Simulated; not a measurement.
# C3H6N2O: molecular dynamics, part 2 of 2

The plan is to follow the molecule's vibrations and see whether its bonds hold. The start is relaxed first. Runs: 250 steps of 0.5 fs at constant energy, with velocities drawn for 300 K; 40 steps of 2.5 fs at constant energy (fourth-order Milne integrator), with velocities drawn for 1000 K. SMILES of the start: CN1CN=C1O.

RKS PBE0-D4/STO-3G.

## 8. Run 2

40 steps of 2.5 fs at constant energy (fourth-order milne integrator), with velocities drawn for 1000 K, starting from the last frame of an earlier run, with new velocities.

Input file input.yaml:

```yaml
crystal:
  periodic: [false, false, false]
  atoms:
    - { symbol: C, position_ang: [-0.477425, -1.062008, 0.970626] }
    - { symbol: "N", position_ang: [0.548854, -0.060153, 0.496249] }
    - { symbol: C, position_ang: [0.984767, -0.338776, -0.97847] }
    - { symbol: "N", position_ang: [0.361879, 0.996341, -1.454988] }
    - { symbol: C, position_ang: [-0.056093, 1.116467, -0.191926] }
    - { symbol: O, position_ang: [-0.738428, 2.100997, 0.451566] }
    - { symbol: H, position_ang: [-0.014369, -2.005123, 1.268652] }
    - { symbol: H, position_ang: [-1.268092, -1.298371, 0.213297] }
    - { symbol: H, position_ang: [-0.922096, -0.583252, 1.840292] }
    - { symbol: H, position_ang: [2.087116, -0.446777, -0.985606] }
    - { symbol: H, position_ang: [0.478137, -1.239261, -1.343621] }
    - { symbol: H, position_ang: [-1.113911, 2.643265, -0.326761] }
basis:
  gaussian: { orbitals: STO-3G }
hamiltonian:
  xc: pbe0
  dispersion: d4
md:
  timestep: 2.5
  n_steps: 40
  ensemble: nve_milne
  temperature: 1000.0
  initial_velocities: maxwell_boltzmann
  seed: 435184
scf:
  lower_state_search: "off"
```

Run with:

```console
$ dft run input.yaml --threads 1 --pin off --max-ram 2048MiB --backend cpu --events-out ev --progress --plain --runs-dir out
```

The program printed (excerpt; [...] marks lines left out):

```text
Warning: RAYON_NUM_THREADS=1 ignored (pool sized by the plan → 1); use --threads N
[...]
Functional definition: PBE0
[...]
562 factors; integrals over basis functions are off by at most 9.6e-6 eV
[...]
mean field -8119.57046967 eV, -298.3887111178 hartree, gradient 3.5e-6 eV, S^2 0.000000; 0 other end points of the search recorded, 0 dependent functions left out
[...]
reference -8119.57048733 eV, -298.3887117667 hartree; 23, 23 occupied and 13, 13 virtual orbitals, 562 factors
md step     0: t =     0.00 fs  T =  1000.0 K  F+E_penalty+E_count = -8119.77036709 eV  E_kin = 1.292600 eV  conserved = -8118.47776710 eV  (15 SCF iters)
[...]
md step    10: t =    25.00 fs  T = 3340231.9 K  F+E_penalty+E_count = -8085.85104685 eV  E_kin = 4317.583656 eV  conserved = -3768.26739100 eV  (198 SCF iters, 71 dispersion substeps)
[...]
Atom 3 at     0.672075     1.401142     1.034130 Å, force    -4.543691    -9.976325    -3.719900 eV/Å
Atom 4 at     1.512879     2.476406     2.386962 Å, force     0.640965     2.797764    -2.861616 eV/Å
Atom 5 at     1.720932     3.357710     1.558468 Å, force     0.389524    -0.982004     3.579353 eV/Å
Atom 6 at  -159.800766    46.734293   415.298280 Å, force     0.000002    -0.000001    -0.000008 eV/Å
Atom 7 at    42.404104     5.293238     1.141328 Å, force    -0.000134    -0.000101    -0.000259 eV/Å
Atom 8 at   -24.183478    10.473566    29.919887 Å, force     0.000304    -0.000338    -0.000548 eV/Å
Atom 9 at    15.912487   -21.869524   -70.287081 Å, force     0.000060     0.000135     0.000351 eV/Å
Atom 10 at    -3.233745   -13.279103    -8.400299 Å, force    -0.000271     0.000356     0.000523 eV/Å
Atom 11 at   -65.810707    25.707514   -30.782597 Å, force     0.000003    -0.000002     0.000007 eV/Å
Dipole moment:     4.168845    -1.777702    -8.714480 e Å
Checks for a lower state left out: stability, starts, cluster_reference, orbital_swaps, neighbouring_geometries, increment
```

Wall time 2.7 min (1 thread of Arm Neoverse V1, shared host); peak memory 0.11 GiB.

## 9. What the atoms did

The trajectory, every 2 steps (energies from step 0):

```
time (fs)    T (K)  potential energy change (meV/atom)  total energy change (meV/atom)
      0.0     1000                                 0.0                            0.00
      5.0     1042                                64.2                           68.77
     10.0     1269                               467.7                          496.71
     15.0    43877                              1855.3                         6473.84
     20.0    70943                              1981.3                         9515.25
     25.0  3340232                              2826.6                       362517.53
     30.0  2286997                              3185.3                       249425.29
     35.0   434660                              3342.4                        50054.73
     40.0  2315344                              3390.0                       252683.41
     45.0  2337281                              4535.8                       256192.17
     50.0   474255                              4231.4                        55208.78
     55.0  2463471                              4214.1                       269463.35
     60.0  2412249                              4465.4                       264197.11
     65.0   480400                              4501.0                        56140.43
     70.0  2455487                              4525.9                       268915.08
     75.0  2408903                              4354.0                       263725.23
     80.0   484168                              4370.2                        56415.51
     85.0  2455251                              4609.6                       268973.40
     90.0  2408576                              4658.3                       263994.40
     95.0   482587                              4723.7                        56598.69
    100.0  2453139                              4717.4                       268853.66
```

time (fs), T (K) and a bar:
```
      0.0       1000 
      5.0       1042 
      7.5        677 
     12.5      86791 #
     17.5      44050 
     22.5     156148 #
     25.0    3340232 ##############################
     30.0    2286997 #####################
     35.0     434660 ####
     40.0    2315344 #####################
     42.5     433200 ####
     47.5    2525728 #######################
     52.5    2418001 ######################
     57.5     480012 ####
     60.0    2412249 ######################
     65.0     480400 ####
     70.0    2455487 ######################
     75.0    2408903 ######################
     77.5    2456796 ######################
     82.5    2412144 ######################
     87.5     482269 ####
     92.5    2452737 ######################
     95.0     482587 ####
    100.0    2453139 ######################
```

Bonds that form or break, judged by distance (formed within 1.15 times the sum of covalent radii and held on average over 10 fs, broken when stretched by half; pairs already stretched at the start don't count as bonds):

```
time (fs)    bond   event
     12.5  O6–H12  breaks
     15.0   C1–H9  breaks
     17.5   C1–H7  breaks
     22.5  C3–H10  breaks
     25.0  C3–H11  breaks
     27.5   C1–N2  breaks
     27.5   C1–H8  breaks
     37.5   N2–C5  breaks
     47.5   C3–C5   forms
     65.0   C3–C5  breaks
     82.5   N2–N4   forms
     82.5   C3–N4  breaks
```

On run 2: The temperature runs away to 3340232 K: the integration has become unstable, and nothing after that is physical.

## 10. Outcome

What follows sums up all 2 parts.

```
                                 quantity                                      value
                  relaxation of the start                    8 moves, 1.474 eV lower
                            run 1: length                        250 steps of 0.5 fs
  run 1: temperature, first and last step                              300 and 161 K
          run 1: temperature, second half              mean 154 K, from 120 to 216 K
     run 1: potential energy, second half    +16 meV/atom from this run's first step
run 1: largest change of the total energy                              0.07 meV/atom
            run 1: bonds formed or broken                                          0
                            run 2: length                         40 steps of 2.5 fs
  run 2: temperature, first and last step                         1000 and 2453139 K
          run 2: temperature, second half   mean 1782759 K, from 474255 to 2463471 K
     run 2: potential energy, second half  +4478 meV/atom from this run's first step
run 2: largest change of the total energy                         362517.53 meV/atom
            run 2: bonds formed or broken                                         12
```

In words: Mean temperatures of the second halves: 154 K, none that means anything (unstable run). Bonds changed in run 2 (an artefact of the unstable or too long step). 100 fs on 12 atoms is far too short and small for converged averages. The nuclei move classically, without zero-point motion, which matters most for hydrogen. The basis is very small, so the numbers are rough.
